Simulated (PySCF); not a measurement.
**CF₃ + 3 H₂O → C(OH)₃ + 3 HF**

Level: PBE0 in the def2-TZVP basis family, all electrons, no relativity, computed in PySCF with density fitting; open shells unrestricted.

| species | state and structure | E (Eh) | ZPE (kJ/mol) | H(298 K) − H(0) (kJ/mol) | S° (J/(mol K)) |
| --- | --- | --- | --- | --- | --- |
| CF₃ | doublet, C3v, C–F 1.313 Å (×3); F–C–F 111.4° (×3) | -337.39293 | 32.4 | 11.5 | 264.3 |
| H₂O | singlet, C2v, O–H 0.960 Å (×2); H–O–H 105.1° | -76.37736 | 56.5 | 9.9 | 188.7 |
| C(OH)₃ | doublet, C3, C–O 1.362 Å (×3), O–H 0.962 Å (×3); C–O–H 107.8° (×3), O–C–O 112.0° (×3) | -265.36149 | 128.2 | 15.2 | 283.8 |
| HF | singlet, C∞v, H–F 0.920 Å | -100.39188 | 24.9 | 8.7 | 173.6 |

Question: What is the electronic reaction energy?

Answer: At PBE0/def2-TZVP, ΔE = -31.8 kJ/mol from the differences of the total energies times 2625.5, downhill. 

Question: Add zero-point, thermal and entropy terms for 298.15 K and 1 bar.

Answer: ΔZPE = 1.0 and Δ[H(298) − H(0)] = 0.1 kJ/mol give ΔH° = -30.7 kJ/mol. ΔS° = -25.8 J/(mol K), so ΔG° = -30.7 − 298.15 × (-0.0258) = -23 kJ/mol and log₁₀K = 4.0.

Each species is the lowest minimum found with this bonding; other isomers or fragments can lie lower.

Timing: 4 timed runs behind this (inputs of 2 to 7 atoms) needed 1.6 s to 1.7 min of wall time each, on 2 to 4 threads of Arm Neoverse V1 or Arm Neoverse V2. The hosts were shared with other jobs, which can slow a run.
